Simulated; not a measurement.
# OF⁺, triplet in 6-31G: errors against full CI

Geometry: that of the OF, quartet, kept fixed.

```yaml
atoms:
  - { symbol: O, position_ang: [0.0000, 0.0000, 0.0000] }
  - { symbol: F, position_ang: [0.0000, 0.0000, 1.7425] }
```

Basis 6-31G. Correlated methods freeze the noble-gas cores, which leaves 12 electrons in 16 orbitals. Prefix R: restricted or restricted open-shell reference; prefix U: unrestricted. Active spaces: valence = (12e, 8o) chosen from the atoms' valence shells.

Full CI is exact within this basis and frozen core; it isn't the basis-set limit. The frozen core follows each run's orbitals, which can shift R against U totals by a few meV.

Unrestricted rows (U) aren't spin-pure: their determinants' ⟨S²⟩ exceeds S(S+1) by up to 0.85, so they mix in states of higher spin. For open shells CISD and CISDTQ are restricted-active-space CI with the open shells as a complete middle space.

The UHF ⟨S²⟩ is 2.845 and the T1 diagnostic (RCCSD) is 0.0897. The largest doubles amplitude (RCCSD) is 0.305. The T1 diagnostic (UCCSD) is 0.0647.

```csv
level,E − E(RHF) (eV)
UHF,-3.1357
RMP2,-5.5889
UMP2,-6.2235
RCCSD*,-7.0228
UCCSD,-7.1325
RCCSD(T)*,-7.3516
UCCSD(T),-7.3000
```

(1) Estimate how far full CI in 6-31G lies from RCCSD(T). The table doesn't fix it; the size of (T) and the diagnostics are the guide.

(1) Full CI in 6-31G lies 3.5 kJ/mol below RCCSD(T), which is 11 % of the (T) step (-31.7 kJ/mol). T1 is raised, a doubles amplitude is large, but (T) still catches most of what CCSD lacks.

The other levels:

| level | E − E(full CI) (kJ/mol) | share of correlation (%) | wall time |
| --- | --- | --- | --- |
| CISD | 94.1 | 86.80 | 0.98 s |
| BCCD(T)* | 12.1 | 98.30 | 1.8 s |
| RCCSDT* | 4.8 | 99.33 | – |
| UCCSDT | 2.0 | 99.72 | – |
| CISDTQ | 3.2 | 99.55 | 18 s |
| RCCSDT(Q)* | -1.5 | 100.21 | 7 s |
| UCCSDT(Q) | -1.8 | 100.25 | 6 s |
| RCCSDTQ* | 0.3 | 99.96 | 37 s (H100) |
| UCCSDTQ | -0.1 | 100.01 | 70 s (H100) |
| CASSCF (valence space) | 352.0 | 50.61 | – |
| NEVPT2 (valence space) | 79.1 | 88.91 | 0.61 s |
| MRCISD (valence space) | 22.5 | 96.85 | – |
| MRCISD+Q (valence space) | 11.3 | 98.41 | 1.2 s |

An asterisk marks runs whose energy the program itself flagged as in doubt.

The correlation energy at full CI, counted from RHF, is -7.388 eV. That run took 9 s on 2 threads of AMD EPYC 7R13 with a shared H100 80 GB, shared host over 16,028,928 determinants.

Times hold each run's SCF and search for its determinant on a shared host, so for small cases they say little of a method's own cost; rows without a card ran on 1 thread of AMD EPYC 7R13.

More than 5 meV below full CI, which no variational method can be: RCCSDT(Q), UCCSDT(Q).

The full-CI state has the irrep A2 of C2v, in the program's axes (one component, if the state is degenerate).

Natural occupations of full CI about the gap: 1.958 1.958 1.677 1.021 1.021 0.324 0.014 0.014 0.010 0.007; effectively unpaired electrons, Σ n²(2−n)², 2.60.
